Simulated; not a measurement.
Program: an electronic-structure code.

The input (input.yaml):

```yaml
crystal:
  periodic: [false, false, false]
  atoms:
    - { symbol: C, position_ang: [-0.168327, -0.952136, -1.226203] }
    - { symbol: C, position_ang: [0.052965, -0.250745, -0.084193] }
    - { symbol: C, position_ang: [0.731098, -0.856548, 1.125211] }
    - { symbol: C, position_ang: [-0.379687, 1.169445, 0.003602] }
    - { symbol: O, position_ang: [-0.976046, 1.629815, -1.124152] }
    - { symbol: S, position_ang: [-0.175478, 2.145075, 1.335577] }
    - { symbol: H, position_ang: [0.144315, -2.003589, -1.310158] }
    - { symbol: H, position_ang: [-0.662056, -0.495594, -2.09355] }
    - { symbol: H, position_ang: [1.001843, -1.912724, 0.937465] }
    - { symbol: H, position_ang: [1.646405, -0.290599, 1.390449] }
    - { symbol: H, position_ang: [0.072269, -0.804801, 2.014942] }
    - { symbol: H, position_ang: [-1.210202, 2.5673, -0.934889] }
basis:
  gaussian: { orbitals: def2-SVP }
hamiltonian:
  xc: blyp
  dispersion: d4
neb:
  order_check: false
  images: 9
  f_tol: 0.05
  max_iterations: 8
  final_atoms:
    - { symbol: C, position_ang: [-0.15899329, -1.10909589, -1.3398904] }
    - { symbol: C, position_ang: [-0.0531116, -0.22238452, -0.3221928] }
    - { symbol: C, position_ang: [0.58921454, -0.57714404, 1.00115749] }
    - { symbol: C, position_ang: [-0.6220437, 1.15796635, -0.59080817] }
    - { symbol: O, position_ang: [-1.15738501, 1.47402233, -1.63813679] }
    - { symbol: S, position_ang: [-0.51560799, 2.44903502, 0.71205573] }
    - { symbol: H, position_ang: [0.22321879, -2.13610113, -1.24396385] }
    - { symbol: H, position_ang: [-0.63322287, -0.81222306, -2.28564472] }
    - { symbol: H, position_ang: [0.93257626, -1.62894593, 0.99893142] }
    - { symbol: H, position_ang: [1.47050701, 0.06377397, 1.21337393] }
    - { symbol: H, position_ang: [-0.1206408, -0.45498554, 1.84587977] }
    - { symbol: H, position_ang: [0.12258765, 1.74098145, 1.68333939] }
  initial_path:
    images:
      - { positions_ang: [[-0.168327, -0.952136, -1.226203], [0.052965, -0.250745, -0.084193], [0.731098, -0.856548, 1.125211], [-0.379687, 1.169445, 0.003602], [-0.976046, 1.629815, -1.124152], [-0.175478, 2.145075, 1.335577], [0.144315, -2.003589, -1.310158], [-0.662056, -0.495594, -2.09355], [1.001843, -1.912724, 0.937465], [1.646405, -0.290599, 1.390449], [0.072269, -0.804801, 2.014942], [-1.210202, 2.5673, -0.934889]] }
      - { positions_ang: [[-0.16734531, -0.96789233, -1.22437084], [0.03743421, -0.25124418, -0.09205703], [0.72280123, -0.84539811, 1.10955444], [-0.39732108, 1.16623369, -0.00660791], [-1.01889405, 1.61064797, -1.13277012], [-0.23249029, 2.17347075, 1.30145603], [0.15271509, -2.00326106, -1.30772291], [-0.67210501, -0.51523809, -2.09566004], [1.01379649, -1.8922544, 0.936065], [1.64035124, -0.27202384, 1.37138792], [0.07248503, -0.80622773, 2.00604131], [-1.07432855, 2.54808634, -0.83121488]] }
      - { positions_ang: [[-0.16636362, -0.98364866, -1.22253867], [0.02190342, -0.25174335, -0.09992105], [0.71450447, -0.83424822, 1.09389789], [-0.41495516, 1.16302237, -0.01681781], [-1.06174211, 1.59148095, -1.14138823], [-0.28950258, 2.2018665, 1.26733506], [0.16111518, -2.00293313, -1.30528781], [-0.68215402, -0.53488218, -2.09777007], [1.02574997, -1.8717848, 0.93466499], [1.63429749, -0.25344869, 1.35232685], [0.07270106, -0.80765447, 1.99714062], [-0.93845509, 2.52887267, -0.72754076]] }
      - { positions_ang: [[-0.16538193, -0.99940499, -1.22070651], [0.00637263, -0.25224253, -0.10778508], [0.7062077, -0.82309834, 1.07824133], [-0.43258924, 1.15981106, -0.02702772], [-1.10459016, 1.57231392, -1.15000635], [-0.34651487, 2.23026225, 1.23321409], [0.16951527, -2.00260519, -1.30285272], [-0.69220303, -0.55452626, -2.09988011], [1.03770346, -1.8513152, 0.93326499], [1.62824373, -0.23487353, 1.33326577], [0.07291709, -0.8090812, 1.98823993], [-0.80258164, 2.50965901, -0.62386664]] }
      - { positions_ang: [[-0.16440024, -1.01516132, -1.21887435], [-0.00915816, -0.2527417, -0.11564911], [0.69791093, -0.81194845, 1.06258478], [-0.45022332, 1.15659974, -0.03723763], [-1.14743821, 1.5531469, -1.15862446], [-0.40352716, 2.258658, 1.19909312], [0.17791537, -2.00227725, -1.30041762], [-0.70225204, -0.57417035, -2.10199014], [1.04965694, -1.8308456, 0.93186499], [1.62218997, -0.21629838, 1.3142047], [0.07313311, -0.81050794, 1.97933924], [-0.66670818, 2.49044534, -0.52019252]] }
      - { positions_ang: [[-0.16341855, -1.03091765, -1.21704219], [-0.02468895, -0.25324088, -0.12351313], [0.68961416, -0.80079856, 1.04692822], [-0.4678574, 1.15338843, -0.04744753], [-1.19028627, 1.53397987, -1.16724258], [-0.46053945, 2.28705375, 1.16497215], [0.18631546, -2.00194932, -1.29798253], [-0.71230106, -0.59381444, -2.10410018], [1.06161043, -1.81037599, 0.93046499], [1.61613621, -0.19772322, 1.29514362], [0.07334914, -0.81193467, 1.97043855], [-0.53083473, 2.47123168, -0.4165184]] }
      - { positions_ang: [[-0.1625335, -1.04655329, -1.24161183], [-0.03037348, -0.24706961, -0.16324907], [0.66953424, -0.75606766, 1.03777407], [-0.49869466, 1.15430401, -0.15611966], [-1.18370602, 1.52198836, -1.26142142], [-0.47155316, 2.31945001, 1.07438887], [0.19369612, -2.02877968, -1.28717879], [-0.69648542, -0.63749616, -2.14040909], [1.03580359, -1.77408998, 0.94415827], [1.58701037, -0.14542378, 1.27878968], [0.03455115, -0.74054485, 1.94552679], [-0.40015025, 2.32518163, 0.00345316]] }
      - { positions_ang: [[-0.16164845, -1.06218894, -1.26618147], [-0.03605801, -0.24089834, -0.202985], [0.64945431, -0.71133675, 1.02861993], [-0.52953192, 1.1552196, -0.26479179], [-1.17712576, 1.50999685, -1.35560026], [-0.48256686, 2.35184626, 0.98380558], [0.20107679, -2.05561004, -1.27637506], [-0.68066978, -0.68117789, -2.17671799], [1.00999676, -1.73780397, 0.95785156], [1.55788453, -0.09312435, 1.26243574], [-0.00424683, -0.66915502, 1.92061504], [-0.26946578, 2.17913159, 0.42342472]] }
      - { positions_ang: [[-0.1607634, -1.07782459, -1.29075111], [-0.04174254, -0.23472706, -0.24272093], [0.62937439, -0.66660585, 1.01946578], [-0.56036918, 1.15613518, -0.37346391], [-1.17054551, 1.49800535, -1.4497791], [-0.49358057, 2.38424251, 0.8932223], [0.20845746, -2.08244041, -1.26557132], [-0.66485414, -0.72485961, -2.2130269], [0.98418992, -1.70151796, 0.97154485], [1.52875869, -0.04082491, 1.24608181], [-0.04304482, -0.59776519, 1.89570328], [-0.1387813, 2.03308154, 0.84339628]] }
      - { positions_ang: [[-0.15987835, -1.09346024, -1.31532076], [-0.04742707, -0.22855579, -0.28245687], [0.60929446, -0.62187494, 1.01031163], [-0.59120644, 1.15705077, -0.48213604], [-1.16396526, 1.48601384, -1.54395795], [-0.50459428, 2.41663877, 0.80263901], [0.21583813, -2.10927077, -1.25476759], [-0.6490385, -0.76854134, -2.24933581], [0.95838309, -1.66523195, 0.98523813], [1.49963285, 0.01147453, 1.22972787], [-0.08184281, -0.52637537, 1.87079153], [-0.00809682, 1.88703149, 1.26336784]] }
      - { positions_ang: [[-0.15899329, -1.10909589, -1.3398904], [-0.0531116, -0.22238452, -0.3221928], [0.58921454, -0.57714404, 1.00115749], [-0.6220437, 1.15796635, -0.59080817], [-1.15738501, 1.47402233, -1.63813679], [-0.51560799, 2.44903502, 0.71205573], [0.22321879, -2.13610113, -1.24396385], [-0.63322287, -0.81222306, -2.28564472], [0.93257626, -1.62894593, 0.99893142], [1.47050701, 0.06377397, 1.21337393], [-0.1206408, -0.45498554, 1.84587977], [0.12258765, 1.74098145, 1.68333939]] }
  n_images: 5
```

Command:

```bash
$ dft run input.yaml --threads 2 --pin off --max-ram 3072MiB --backend cpu --events-out ev --progress --plain --runs-dir out
```

Does this input run?

The program refused the input.

```
Error: YAML parse error: error: line 52 column 3: unknown field `n_images`, expected one of images, spring, climbing, order_check, relax_end_points, f_tol, exx_force_gate, max_iterations, max_displacement, density_extrapolation, optimiser, initial_path, freeze_fraction, magnetization_jump, magnetization_bend, levels_near_fermi, parallel_images, constraints, final_atoms
  --> <input>:52:3
   |
50 |       - { positions_ang: [[-0.15987835, -1.09346024, -1.31532076], …
51 |       - { positions_ang: [[-0.15899329, -1.10909589, -1.3398904], […
52 |   n_images: 5
   |   ^ unknown field `n_images`, expected one of images, spring, climbing, order_check, relax_end_points, f_tol, exx_force_gate, max_iterations, max_displacement, density_extrapolation, optimiser, initial_path, freeze_fraction, magnetization_jump, magnetization_bend, levels_near_fermi, parallel_images, constraints, final_atoms
```

The BLYP-D4/def2-SVP path search behind this (12 atoms in its input) lasted 0.02 s of wall time on 2 threads of Arm Neoverse V1. The host was shared with other jobs. The program was a development build.
